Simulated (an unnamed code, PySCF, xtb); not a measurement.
Pulling on the H1–H2 bond in H2 (multiplicity 1 held). Energies count from the point at 0.744 Å.


| level | energy at R = 2.976 Å (kcal/mol) | minus FCI/cc-pVTZ | cost |
|---|---|---|---|
| GFN2-xTB | 115.08 | 7.44 | - |
| R-HF/3-21G | 199.99 | 92.36 | - |
| R-HF/6-31G* | 194.18 | 86.55 | - |
| R-HF/cc-pVTZ | 188.03 | 80.40 | - |
| U-PBE/cc-pVTZ | 104.36 | -3.27 | - |
| R-r2SCAN/cc-pVTZ | 150.94 | 43.31 | ×2 |
| U-r2SCAN/cc-pVTZ | 106.37 | -1.26 | - |
| R-B3LYP/cc-pVTZ | 152.25 | 44.62 | ×0.8 |
| U-B3LYP/cc-pVTZ | 109.40 | 1.76 | - |
| R-CCSD(T)/cc-pVTZ | 107.63 | 0.00 | ×2 |
| CASSCF(2,2)/cc-pVTZ | 94.64 | -13.00 | - |
| SC-NEVPT2 on CASSCF(2,2)/cc-pVTZ | 103.66 | -3.97 | - |
| FIC-NEVPT4(SD) on CASSCF(2,2)/cc-pVTZ | 107.04 | -0.59 | - |
| FCI/cc-pVTZ | 107.63 | 0.00 | - |

 Full CI is exact for the correlated electrons in its own basis alone.

The rows run from 94.64 (CASSCF(2,2)/cc-pVTZ) to 199.99 kcal/mol (R-HF/3-21G). The 3 U-functionals in cc-pVTZ without D3 or D4 span 5.03, from U-PBE to U-B3LYP.

R- and RO- levels are restricted; in cc, def2 and unpolarised 6-31G sets they are followed outwards from rest. Unrestricted levels (U-) break spin symmetry where that is lower. Active spaces are followed from rest. Full CI gives the lowest state of the spin. With two correlated electrons CCSD equals full CI. Curves can end on different states.

Rows in 3-21G, 6-31G* carry no dispersion term and start afresh at each structure (6-31G* with six Cartesian d functions).

Doubts at one or more of the structures used: a restricted determinant that unrestricted orbitals would lower (R-HF/3-21G, R-HF/6-31G*, R-HF/cc-pVTZ, R-r2SCAN/cc-pVTZ, R-B3LYP/cc-pVTZ, R-CCSD(T)/cc-pVTZ); a spin-contaminated determinant (U-PBE/cc-pVTZ, U-r2SCAN/cc-pVTZ, U-B3LYP/cc-pVTZ); other coupled-cluster roots lie near (R-CCSD(T)/cc-pVTZ); T1 above 0.05 (R-CCSD(T)/cc-pVTZ).

Run with the unnamed code (Gaussian orbitals); PySCF for 3-21G rows, 6-31G* rows; xtb for the GFN methods. Values without a source in brackets are computed. The GFN methods have no spin term and hold the electronic entropy of 300 K.

Costs are rough ratios of core time to R-PBE/cc-pVTZ (about 0.4 s over the structures, on one shared machine); a dash marks a level with no comparable run of its own.

The unnamed code is a first-principles code.
